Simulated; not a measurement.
# C3H6N (charge +1): shift of H8 from C4 to C2, part 2 of 2

Aim: the minimum-energy path and barrier of the shift of H8 from C4 to C2. The ends are relaxed first, then joined by a nudged elastic band. SMILES of the start: C#C[NH2+]C.

UKS PBE0-D4/def2-SVP. The steps go on from the part before.

## 5. Nudged elastic band

crystal.atoms is end A as relaxed above, and neb.final_atoms is end B, turned to lie on A. With 7 inner images the band has 9 in all. The start path is listed, through a guess of the saddle.

Input file input.yaml:

```yaml
crystal:
  periodic: [false, false, false]
  atoms:
    - { symbol: C, position_ang: [-1.432003, 0.9044, -1.480944] }
    - { symbol: C, position_ang: [-0.463092, 0.598726, -0.837812] }
    - { symbol: "N", position_ang: [0.641419, 0.220299, -0.068197] }
    - { symbol: C, position_ang: [0.331914, -0.784295, 1.015375] }
    - { symbol: H, position_ang: [-2.293927, 1.187595, -2.066479] }
    - { symbol: H, position_ang: [1.062857, 1.063196, 0.356786] }
    - { symbol: H, position_ang: [1.372968, -0.162059, -0.690557] }
    - { symbol: H, position_ang: [-0.072014, -1.683555, 0.536601] }
    - { symbol: H, position_ang: [-0.412183, -0.3393, 1.685708] }
    - { symbol: H, position_ang: [1.26407, -1.005016, 1.54952] }
total_charge: 1
magnetization:
  spin_polarized: true
basis:
  gaussian: { orbitals: def2-SVP }
hamiltonian:
  xc: pbe0
  dispersion: d4
neb:
  order_check: false
  images: 7
  f_tol: 0.03
  max_iterations: 60
  final_atoms:
    - { symbol: C, position_ang: [-1.09675409, -0.00460162, -0.37948876] }
    - { symbol: C, position_ang: [-0.0018076, 0.25306656, -1.09426518] }
    - { symbol: "N", position_ang: [0.93181413, 0.0690876, 0.04007174] }
    - { symbol: C, position_ang: [-0.31283919, -0.22982343, 0.88043733] }
    - { symbol: H, position_ang: [-2.16272753, -0.04255261, -0.60341353] }
    - { symbol: H, position_ang: [1.4624176, 0.90381281, 0.32813981] }
    - { symbol: H, position_ang: [1.59747188, -0.71247181, -0.04539133] }
    - { symbol: H, position_ang: [0.30065194, 0.51364354, -2.10952291] }
    - { symbol: H, position_ang: [-0.43279243, 0.50082582, 1.69426775] }
    - { symbol: H, position_ang: [-0.28542571, -1.25099586, 1.28916608] }
  initial_path:
    images:
      - { positions_ang: [[-1.432003, 0.9044, -1.480944], [-0.463092, 0.598726, -0.837812], [0.641419, 0.220299, -0.068197], [0.331914, -0.784295, 1.015375], [-2.293927, 1.187595, -2.066479], [1.062857, 1.063196, 0.356786], [1.372968, -0.162059, -0.690557], [-0.072014, -1.683555, 0.536601], [-0.412183, -0.3393, 1.685708], [1.26407, -1.005016, 1.54952]] }
      - { positions_ang: [[-1.43471684, 0.86789324, -1.45797298], [-0.46505179, 0.56226235, -0.82016564], [0.64054667, 0.18278541, -0.05289534], [0.31528176, -0.79116573, 1.04397797], [-2.29262179, 1.15062623, -2.03748293], [1.07254863, 1.02751046, 0.35515775], [1.35630212, -0.22659105, -0.67342341], [-0.01185502, -1.42027322, 0.3462731], [-0.41706151, -0.32774901, 1.71080486], [1.23663677, -1.02530767, 1.58572762]] }
      - { positions_ang: [[-1.43743068, 0.83138648, -1.43500197], [-0.46701157, 0.5257987, -0.80251928], [0.63967433, 0.14527182, -0.03759367], [0.29864953, -0.79803646, 1.07258094], [-2.29131658, 1.11365745, -2.00848685], [1.08224025, 0.99182493, 0.3535295], [1.33963623, -0.29112311, -0.65628983], [0.04830396, -1.15699145, 0.1559452], [-0.42194001, -0.31619801, 1.73590171], [1.20920354, -1.04559935, 1.62193524]] }
      - { positions_ang: [[-1.44014452, 0.79487971, -1.41203095], [-0.46897136, 0.48933505, -0.78487292], [0.638802, 0.10775823, -0.02229201], [0.28201729, -0.80490719, 1.10118392], [-2.29001136, 1.07668868, -1.97949078], [1.09193188, 0.95613939, 0.35190126], [1.32297035, -0.35565516, -0.63915624], [0.10846295, -0.89370967, -0.0343827], [-0.42681852, -0.30464702, 1.76099857], [1.1817703, -1.06589102, 1.65814286]] }
      - { positions_ang: [[-1.44285836, 0.75837295, -1.38905994], [-0.47093115, 0.4528714, -0.76722656], [0.63792967, 0.07024464, -0.00699035], [0.26538505, -0.81177792, 1.12978689], [-2.28870615, 1.0397199, -1.9504947], [1.1016235, 0.92045386, 0.35027301], [1.30630447, -0.42018722, -0.62202265], [0.16862193, -0.63042789, -0.2247106], [-0.43169702, -0.29309603, 1.78609542], [1.15433707, -1.08618269, 1.69435048]] }
      - { positions_ang: [[-1.3563323, 0.56762931, -1.13666714], [-0.35365026, 0.40292019, -0.84898622], [0.71140078, 0.06995538, 0.00477517], [0.12082899, -0.66628929, 1.0674495], [-2.25721149, 0.76915177, -1.61372441], [1.19182203, 0.9162936, 0.34473971], [1.37909632, -0.49325837, -0.47786482], [0.20162943, -0.34441003, -0.69591368], [-0.43197087, -0.09461556, 1.76313851], [0.79439638, -1.12738598, 1.59305438]] }
      - { positions_ang: [[-1.26980623, 0.37688567, -0.88427435], [-0.23636937, 0.35296898, -0.93074587], [0.7848719, 0.06966612, 0.01654069], [-0.02372707, -0.52080067, 1.00511211], [-2.22571684, 0.49858364, -1.27695412], [1.28202055, 0.91213333, 0.33920641], [1.45188817, -0.56632952, -0.33370699], [0.23463694, -0.05839218, -1.16711676], [-0.43224473, 0.1038649, 1.74018159], [0.43445568, -1.16858927, 1.49175828]] }
      - { positions_ang: [[-1.18328016, 0.18614202, -0.63188156], [-0.11908848, 0.30301777, -1.01250552], [0.85834301, 0.06937686, 0.02830621], [-0.16828313, -0.37531205, 0.94277472], [-2.19422218, 0.22801552, -0.94018382], [1.37221907, 0.90797307, 0.33367311], [1.52468002, -0.63940066, -0.18954916], [0.26764444, 0.22762568, -1.63831983], [-0.43251858, 0.30234536, 1.71722467], [0.07451499, -1.20979257, 1.39046218]] }
      - { positions_ang: [[-1.09675409, -0.00460162, -0.37948876], [-0.0018076, 0.25306656, -1.09426518], [0.93181413, 0.0690876, 0.04007174], [-0.31283919, -0.22982343, 0.88043733], [-2.16272753, -0.04255261, -0.60341353], [1.4624176, 0.90381281, 0.32813981], [1.59747188, -0.71247181, -0.04539133], [0.30065194, 0.51364354, -2.10952291], [-0.43279243, 0.50082582, 1.69426775], [-0.28542571, -1.25099586, 1.28916608]] }
```

The run is started by

```console
dft run input.yaml --threads 2 --pin off --max-ram 3072MiB --backend cpu --events-out ev --progress --plain --runs-dir out
```

The program printed:

```text
Warning: RAYON_NUM_THREADS=2 ignored (pool sized by the plan → 2); use --threads N
[... 7 set-up lines as earlier in the session ...]
984 factors; integrals over basis functions are off by at most 2.8e-4 eV
mean field evaluation 1: about -4671.7233 eV, gradient 4.1e1 eV
mean field evaluation 2: about -4672.8400 eV, gradient 3.9e1 eV
mean field evaluation 4: about -4679.8691 eV, gradient 2.7e0 eV
mean field evaluation 8: about -4679.9442 eV, gradient 1.9e-2 eV
mean field -4679.94420429 eV, -171.9847773274 hartree, gradient 5.7e-5 eV, S^2 0.000000; 0 other end points of the search recorded, 0 dependent functions left out
[... 4 lines left out ...]
mean field -4681.25874175 eV, -172.0330856882 hartree, gradient 3.3e-5 eV, S^2 0.000000; 0 other end points of the search recorded, 0 dependent functions left out
[... 2 lines left out ...]
NEB end point (image 0): max|allowed force component| = 1.904e-2 eV/Å (the criterion of neb.relax_end_points is 1.000e-2)
NEB end point (image 8): max|allowed force component| = 1.449e-2 eV/Å (the criterion of neb.relax_end_points is 1.000e-2)
[... 2 lines left out ...]
mean field -4679.27736672 eV, -171.9602714988 hartree, gradient 5.1e-5 eV, S^2 0.000000; 0 other end points of the search recorded, 0 dependent functions left out
[... 3 lines left out ...]
mean field -4677.57912170 eV, -171.8978621454 hartree, gradient 6.5e-5 eV, S^2 0.000000; 0 other end points of the search recorded, 0 dependent functions left out
[... 4 lines left out ...]
mean field -4674.47883158 eV, -171.7839285849 hartree, gradient 3.0e-5 eV, S^2 0.000000; 0 other end points of the search recorded, 0 dependent functions left out
[... 3 lines left out ...]
mean field -4669.51737973 eV, -171.6015985924 hartree, gradient 5.7e-5 eV, S^2 0.000000; 0 other end points of the search recorded, 0 dependent functions left out
[... 4 lines left out ...]
mean field -4665.17345061 eV, -171.4419621419 hartree, gradient 9.1e-6 eV, S^2 0.000000; 1 other end points of the search recorded, 0 dependent functions left out
[... 5 lines left out ...]
mean field -4660.60360469 eV, -171.2740234019 hartree, gradient 2.1e-5 eV, S^2 0.999223; 3 other end points of the search recorded, 0 dependent functions left out
[... 3 lines left out ...]
mean field -4671.81734769 eV, -171.6861208561 hartree, gradient 2.5e-5 eV, S^2 0.000000; 0 other end points of the search recorded, 0 dependent functions left out
[... from here on, the SCF cycles and remarks between the steps are left out, and one step in 2 is shown ...]
NEB iter   1: max|band force component| = 3.769e1 eV/Å  barrier→ = 19.3281 eV  barrier← = 20.6505 eV  Δτ_max = 0.2000 Å  (369 SCF iters)
NEB iter   2: max|band force component| = 1.487e1 eV/Å  barrier→ = 9.5078 eV  barrier← = 10.8302 eV  Δτ_max = 0.2000 Å  (315 SCF iters)
NEB iter   4: max|band force component| = 3.768e0 eV/Å  barrier→ = 5.9482 eV  barrier← = 7.2706 eV  Δτ_max = 0.1932 Å  (274 SCF iters)
NEB iter   6: max|band force component| = 4.374e0 eV/Å  barrier→ = 3.9992 eV  barrier← = 5.3216 eV  Δτ_max = 0.1010 Å  (244 SCF iters)
NEB iter   8: max|band force component| = 3.027e0 eV/Å  barrier→ = 4.2074 eV  barrier← = 5.5298 eV  Δτ_max = 0.2000 Å  (307 SCF iters)
NEB iter  10: max|band force component| = 1.496e0 eV/Å  barrier→ = 2.8153 eV  barrier← = 4.1377 eV  Δτ_max = 0.0998 Å  (243 SCF iters)
NEB iter  12: max|band force component| = 2.354e0 eV/Å  barrier→ = 3.6657 eV  barrier← = 4.9881 eV  Δτ_max = 0.1029 Å  (298 SCF iters)
NEB iter  14: max|band force component| = 1.238e0 eV/Å  barrier→ = 3.3742 eV  barrier← = 4.6966 eV  Δτ_max = 0.0625 Å  (244 SCF iters)
NEB iter  16: max|band force component| = 8.466e-1 eV/Å  barrier→ = 3.1409 eV  barrier← = 4.4633 eV  Δτ_max = 0.1009 Å  (252 SCF iters)
NEB iter  18: max|band force component| = 1.030e0 eV/Å  barrier→ = 2.8334 eV  barrier← = 4.1558 eV  Δτ_max = 0.1001 Å  (258 SCF iters)
NEB iter  20: max|band force component| = 9.170e-1 eV/Å  barrier→ = 2.9501 eV  barrier← = 4.2726 eV  Δτ_max = 0.2000 Å  (240 SCF iters)
NEB iter  22: max|band force component| = 1.225e0 eV/Å  barrier→ = 3.1102 eV  barrier← = 4.4326 eV  Δτ_max = 0.1997 Å  (245 SCF iters)
NEB iter  24: max|band force component| = 9.292e-1 eV/Å  barrier→ = 4.1828 eV  barrier← = 5.5053 eV  Δτ_max = 0.2000 Å  (247 SCF iters)
NEB iter  26: max|band force component| = 1.352e0 eV/Å  barrier→ = 4.2524 eV  barrier← = 5.5748 eV  Δτ_max = 0.1923 Å  (258 SCF iters)
NEB iter  28: max|band force component| = 2.207e0 eV/Å  barrier→ = 3.0029 eV  barrier← = 4.3253 eV  Δτ_max = 0.0378 Å  (248 SCF iters)
NEB iter  30: max|band force component| = 2.238e0 eV/Å  barrier→ = 2.3676 eV  barrier← = 3.6901 eV  Δτ_max = 0.1562 Å  (239 SCF iters)
NEB iter  32: max|band force component| = 2.155e0 eV/Å  barrier→ = 2.3271 eV  barrier← = 3.6495 eV  Δτ_max = 0.1730 Å  (238 SCF iters)
NEB iter  34: max|band force component| = 1.179e0 eV/Å  barrier→ = 2.3237 eV  barrier← = 3.6461 eV  Δτ_max = 0.1977 Å  (242 SCF iters)
NEB iter  36: max|band force component| = 1.085e0 eV/Å  barrier→ = 2.3277 eV  barrier← = 3.6501 eV  Δτ_max = 0.1977 Å  (240 SCF iters)
NEB iter  38: max|band force component| = 1.105e0 eV/Å  barrier→ = 2.8576 eV  barrier← = 4.1800 eV  Δτ_max = 0.2000 Å  (242 SCF iters)
NEB iter  40: max|band force component| = 1.049e0 eV/Å  barrier→ = 3.7995 eV  barrier← = 5.1219 eV  Δτ_max = 0.1982 Å  (304 SCF iters)
NEB iter  42: max|band force component| = 1.552e0 eV/Å  barrier→ = 3.2368 eV  barrier← = 4.5592 eV  Δτ_max = 0.1001 Å  (251 SCF iters)
NEB iter  44: max|band force component| = 1.149e0 eV/Å  barrier→ = 2.8653 eV  barrier← = 4.1877 eV  Δτ_max = 0.0987 Å  (240 SCF iters)
NEB iter  46: max|band force component| = 6.325e-1 eV/Å  barrier→ = 2.5139 eV  barrier← = 3.8363 eV  Δτ_max = 0.1958 Å  (229 SCF iters)
NEB iter  48: max|band force component| = 1.017e0 eV/Å  barrier→ = 2.5043 eV  barrier← = 3.8267 eV  Δτ_max = 0.1981 Å  (248 SCF iters)
NEB iter  50: max|band force component| = 1.416e0 eV/Å  barrier→ = 2.6764 eV  barrier← = 3.9988 eV  Δτ_max = 0.1947 Å  (247 SCF iters)
NEB iter  52: max|band force component| = 1.065e0 eV/Å  barrier→ = 3.3045 eV  barrier← = 4.6269 eV  Δτ_max = 0.1998 Å  (248 SCF iters)
NEB iter  54: max|band force component| = 1.203e0 eV/Å  barrier→ = 3.0890 eV  barrier← = 4.4114 eV  Δτ_max = 0.1994 Å  (252 SCF iters)
NEB iter  56: max|band force component| = 5.258e-1 eV/Å  barrier→ = 2.5499 eV  barrier← = 3.8723 eV  Δτ_max = 0.1987 Å  (246 SCF iters)
NEB iter  58: max|band force component| = 1.460e0 eV/Å  barrier→ = 2.6768 eV  barrier← = 3.9993 eV  CI = image 4  Δτ_max = 0.0973 Å  (244 SCF iters)
NEB iter  60: max|band force component| = 1.107e0 eV/Å  barrier→ = 2.3451 eV  barrier← = 3.6675 eV  CI = image 3  Δτ_max = 0.1978 Å  (249 SCF iters)
[...]
this run last wrote the band of iteration 60 to <dir>
Error: NEB band did not converge after 60 iterations: max|band force component| = 1.11e0 eV/Å (threshold 3.0e-2); raise `neb.max_iterations` in a new run, which can start from the last band evaluated (`neb.initial_path`, with `crystal.atoms` and `neb.final_atoms` set to its first and last images), add images, or start from endpoints closer to local minima. Where this run's directory can be resumed (`checkpoint.write`), a resume goes on for up to `neb.max_iterations` more; to start a new run from the last band, take its images' positions from the `neb_iteration` event of iteration 60 (`data.images[].positions_ang`), in the event stream of the run that computed that iteration (not this run's, if it was resumed behind it). With `checkpoint.write`, `steps/00-neb/state/checkpoint.json` in the run directory holds the last saved band, under `neb.evaluated.images[].positions_ang` (a band under a hybrid functional on support functions is neither saved nor resumed: `neb.initial_path` says where its path is): check the last entry of `neb.iterations` there, which is earlier than 60 if that iteration was not saved or its write failed. If the band's step has no `state` directory and holds `state.next`, a write was cut short, and the file is under `state.next` instead (behind a loss of power it can be under `state.prev`)
this run wrote the band of iteration 60 to <dir> as well, whether or not its events were kept: a new run's `neb.initial_path` can list its `images[].positions_ang`
a run's events are kept only if it was started with --events-out <file>, and are in that file
```

It took 17 min on 2 threads of Arm Neoverse V1, shared host; peak memory 0.26 GiB.

## 6. The band, image by image

The run ended unconverged after 60 band iterations. The table shows its last band, which is no minimum-energy path. Images 0 and 8 are the ends. Energies count from image 0; the path length is the program's own measure over all atoms.

| image | path (Å) | energy (eV) | H8–C4 (Å) | H8–C2 (Å) | band force (eV/Å) |
| --- | --- | --- | --- | --- | --- |
| 0 | 0.000 | 0.0000 | 1.10 | 2.69 | - |
| 1 | 1.427 | 0.4852 | 1.14 | 2.09 | 0.227 |
| 2 | 2.853 | 2.3357 | 2.63 | 1.10 | 0.159 |
| 3* | 4.280 | 2.3451 | 2.72 | 1.09 | 0.633 |
| 4 | 5.403 | 2.3311 | 2.61 | 1.10 | 1.107 |
| 5 | 6.953 | 2.2498 | 2.72 | 1.10 | 0.034 |
| 6 | 8.502 | 2.2819 | 3.09 | 1.10 | 0.038 |
| 7 | 10.052 | 0.9644 | 3.00 | 1.08 | 0.026 |
| 8 | 11.601 | -1.3224 | 3.14 | 1.09 | - |

The star marks the climbing image.

image, energy (eV) and a bar:
```
        0      0.000 ###########
        1      0.485 ###############
        2      2.336 ##############################
        3      2.345 ##############################
        4      2.331 ##############################
        5      2.250 #############################
        6      2.282 #############################
        7      0.964 ###################
        8     -1.322
```

How the highest energy settled:

| iteration | highest image above image 0 (eV) | largest band force (eV/Å) |
| --- | --- | --- |
| 1 | 19.3281 | 37.689 |
| 6 | 3.9992 | 4.374 |
| 11 | 2.8555 | 0.668 |
| 16 | 3.1409 | 0.847 |
| 21 | 3.0729 | 1.279 |
| 26 | 4.2524 | 1.352 |
| 31 | 2.3231 | 2.639 |
| 36 | 2.3277 | 1.085 |
| 41 | 3.8216 | 2.504 |
| 46 | 2.5139 | 0.633 |
| 51 | 3.0052 | 1.360 |
| 56 | 2.5499 | 0.526 |
| 60 | 2.3451 | 1.107 |

The band as a trajectory file:

```xyz
10
image=0 dE=0.0000
C    -1.432    0.904   -1.481
C    -0.463    0.599   -0.838
N     0.641    0.220   -0.068
C     0.332   -0.784    1.015
H    -2.294    1.188   -2.066
H     1.063    1.063    0.357
H     1.373   -0.162   -0.691
H    -0.072   -1.684    0.537
H    -0.412   -0.339    1.686
H     1.264   -1.005    1.550
10
image=1 dE=0.4852
C    -1.353    0.716   -1.587
C    -0.518    0.438   -0.776
N     0.609    0.287    0.020
C     0.347   -0.767    1.068
H    -2.092    0.979   -2.315
H     0.841    1.212    0.404
H     1.382    0.014   -0.604
H    -0.659   -1.096    0.633
H     0.242   -0.306    2.063
H     1.200   -1.477    1.092
10
image=2 dE=2.3357
C    -1.061    0.718   -1.615
C    -0.756    0.002   -0.565
N     0.578    0.205    0.110
C     0.819   -0.540    1.327
H    -1.859    0.874   -2.338
H     0.676    1.214    0.302
H     1.309   -0.010   -0.583
H    -1.379   -0.778   -0.106
H     0.214   -0.263    2.191
H     1.458   -1.422    1.278
10
image=3 dE=2.3451
C    -0.884    0.468   -1.737
C    -0.800    0.314   -0.451
N     0.540    0.325    0.233
C     0.785   -0.716    1.210
H    -1.554    0.316   -2.576
H     0.680    1.263    0.634
H     1.234    0.231   -0.520
H    -1.633    0.005    0.189
H     0.313   -0.620    2.183
H     1.318   -1.588    0.837
10
image=4 dE=2.3311
C    -0.841    0.714   -1.729
C    -0.649   -0.007   -0.658
N     0.500    0.318    0.264
C     0.750   -0.627    1.332
H    -1.531    0.827   -2.562
H     0.336    1.253    0.664
H     1.351    0.414   -0.309
H    -1.282   -0.823   -0.291
H     0.181   -0.486    2.251
H     1.185   -1.582    1.037
10
image=5 dE=2.2498
C    -1.108    0.906   -1.388
C    -0.454   -0.072   -0.829
N     0.598    0.226    0.207
C     0.535   -0.579    1.409
H    -1.862    1.167   -2.128
H     0.529    1.226    0.444
H     1.520    0.110   -0.240
H    -0.570   -1.147   -1.016
H    -0.163   -0.262    2.183
H     0.975   -1.576    1.358
10
image=6 dE=2.2819
C    -1.324    0.738   -1.001
C    -0.239    0.017   -0.969
N     0.738    0.171    0.172
C     0.347   -0.517    1.387
H    -2.238    0.950   -1.552
H     0.858    1.177    0.360
H     1.659   -0.164   -0.142
H     0.059   -0.761   -1.684
H    -0.418   -0.025    1.989
H     0.559   -1.585    1.440
10
image=7 dE=0.9644
C    -1.181    0.296   -0.426
C    -0.038    0.090   -1.060
N     0.870    0.170    0.085
C    -0.234   -0.331    0.964
H    -2.121    0.639   -0.957
H     1.033    1.155    0.320
H     1.767   -0.314    0.005
H     0.228   -0.367   -2.005
H    -0.352    0.084    1.971
H     0.027   -1.423    1.103
10
image=8 dE=-1.3224
C    -1.097   -0.005   -0.379
C    -0.002    0.253   -1.094
N     0.932    0.069    0.040
C    -0.313   -0.230    0.880
H    -2.163   -0.043   -0.603
H     1.462    0.904    0.328
H     1.597   -0.712   -0.045
H     0.301    0.514   -2.110
H    -0.433    0.501    1.694
H    -0.285   -1.251    1.289
```

## 7. Another band, settings changed

crystal.atoms is end A as relaxed above, and neb.final_atoms is end B, turned to lie on A. With 7 inner images the band has 9 in all. The start path is listed, through a guess of the saddle.

input.yaml, as its differences from that of step 5:

```diff
@@ -26,2 +26,3 @@
   max_iterations: 60
+  spring: 20.0
   final_atoms:
```

The run is started by

```console
dft run input.yaml --threads 2 --pin off --max-ram 3072MiB --backend cpu --events-out ev --progress --plain --runs-dir out
```

The program printed, shortened:

```text
Warning: RAYON_NUM_THREADS=2 ignored (pool sized by the plan → 2); use --threads N
[...]
[... 1 set-up line as earlier in the session ...]
[...]
984 factors; integrals over basis functions are off by at most 2.8e-4 eV
[...]
mean field -4679.94420429 eV, -171.9847773274 hartree, gradient 5.7e-5 eV, S^2 0.000000; 0 other end points of the search recorded, 0 dependent functions left out
[...]
reference -4679.94422599 eV, -171.9847781250 hartree; 15, 15 occupied and 71, 71 virtual orbitals, 984 factors
[...]
reference -4665.17347271 eV, -171.4419629538 hartree; 15, 15 occupied and 71, 71 virtual orbitals, 984 factors
984 factors; integrals over basis functions are off by at most 5.6e-4 eV
[...]
mean field -4660.60360469 eV, -171.2740234019 hartree, gradient 2.1e-5 eV, S^2 0.999223; 3 other end points of the search recorded, 0 dependent functions left out
[...]
reference -4660.60362515 eV, -171.2740241537 hartree; 15, 15 occupied and 71, 71 virtual orbitals, 984 factors
```

## 8. The output, continued: band between the two ends

The log, continued, shortened:

```text
984 factors; integrals over basis functions are off by at most 3.6e-4 eV
mean field -4671.81734769 eV, -171.6861208561 hartree, gradient 2.5e-5 eV, S^2 0.000000; 0 other end points of the search recorded, 0 dependent functions left out
[...]
reference -4671.81736781 eV, -171.6861215953 hartree; 15, 15 occupied and 71, 71 virtual orbitals, 984 factors
[...]
Atom 6 at     1.551225     0.123295    -0.501176 Å, force     0.001045     0.002427    -0.001602 eV/Å
Atom 7 at    -0.897159    -0.720699     0.161440 Å, force     0.006265    -0.001108     0.008802 eV/Å
Atom 8 at     0.122901    -0.296141     2.081950 Å, force     0.001762    -0.003782     0.002741 eV/Å
Atom 9 at     0.973307    -1.618363     1.020892 Å, force    -0.002770    -0.002051     0.000930 eV/Å
Dipole moment:     0.441266     0.107836     0.181950 e Å
this run last wrote the band of iteration 30 to <dir>
```

Wall time 9.3 min (2 threads of Arm Neoverse V1, shared host); peak memory 0.26 GiB.

## 9. What the band shows

Images 0 and 8 are the ends. Energies count from image 0; the path length is the program's own measure over all atoms.

| image | path (Å) | energy (eV) | H8–C4 (Å) | H8–C2 (Å) | band force (eV/Å) |
| --- | --- | --- | --- | --- | --- |
| 0 | 0.000 | 0.0000 | 1.10 | 2.69 | - |
| 1 | 1.105 | 0.1052 | 1.10 | 2.42 | 0.016 |
| 2* | 2.210 | 3.2659 | 1.59 | 1.24 | 0.018 |
| 3 | 3.264 | 2.3027 | 2.56 | 1.10 | 0.014 |
| 4 | 4.318 | 2.2310 | 2.82 | 1.10 | 0.024 |
| 5 | 5.373 | 2.2826 | 3.09 | 1.10 | 0.004 |
| 6 | 6.427 | 2.3144 | 3.36 | 1.10 | 0.015 |
| 7 | 7.481 | 0.2096 | 3.14 | 1.08 | 0.012 |
| 8 | 8.536 | -1.3224 | 3.14 | 1.09 | - |

The star marks the climbing image.

image, energy (eV) and a bar:
```
        0      0.000 #########
        1      0.105 #########
        2      3.266 ##############################
        3      2.303 ########################
        4      2.231 #######################
        5      2.283 ########################
        6      2.314 ########################
        7      0.210 ##########
        8     -1.322
```

## 10. Results

The summary covers parts 1 to 2.

| quantity | value |
| --- | --- |
| end A | 4 moves, 0.047 eV lower |
| end B | 20 moves, 8.406 eV lower |
| first band: band | not converged after 60 iterations |
| first band: highest image of the last band | 2.35 eV above image 0 (no barrier of the system) |
| second band | top 3.266 eV above image 0, 30 iterations, 7 inner images |
| time, first and second band | 17 min and 9.3 min |

In the first band: without a converged band there is no barrier to report. Its largest force still stood at 1.11 eV/Å, against a threshold of 0.03. By distance, end A alone has C4–H8 and end B alone has C1–C4, C2–H8.
